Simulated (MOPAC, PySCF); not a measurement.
Constitutional and geometric isomers with formula C3H6O. Gas-phase values, no solvent. One relaxed conformer stands for each flexible species; it need not be the lowest. Strings in code marks are SMILES.

Quantity: vertical ionisation energy (energy after one electron is removed minus that of the parent at the parent's geometry), in eV.

Level 1: B3LYP-D3(BJ)/def2-TZVP (PySCF)
Level 2: PBE-D3(BJ)/def2-TZVP // B3LYP-D3(BJ)/def2-TZVP (PySCF)
Level 3: minus the HOMO energy of HF/3-21G // B3LYP-D3(BJ)/def2-TZVP (PySCF)
Level 4: minus the HOMO energy of PM6 // B3LYP-D3(BJ)/def2-TZVP (MOPAC)

```tsv
species	level 1	level 2	level 3	level 4
`C[C@@H]1CO1`	10.22	10.02	…	…
`CC(C)=O`	…	9.44	10.94	10.26
`C=COC` (C–C–O–C torsion 0°)	9.03	8.93	9.26	9.37
`C/C=C/O` (C–C–O–H torsion 180°)	8.63	8.50	8.80	9.19
`OC1CC1` (H–O–C–C torsion 37°)	…	9.27	10.46	10.31
`C/C=C\O` (C–C–O–H torsion 0°)	8.81	8.68	…	9.30
`C1COC1`	…	9.28	10.85	…
```

Question: Fill in the missing entries.

Answer: 
- `C[C@@H]1CO1`, level 3: 11.64
- `C[C@@H]1CO1`, level 4: 10.24
- `CC(C)=O`, level 1: 9.62
- `OC1CC1` (H–O–C–C torsion 37°), level 1: 9.52
- `C/C=C\O` (C–C–O–H torsion 0°), level 3: 9.00
- `C1COC1`, level 1: 9.58
- `C1COC1`, level 4: 9.75
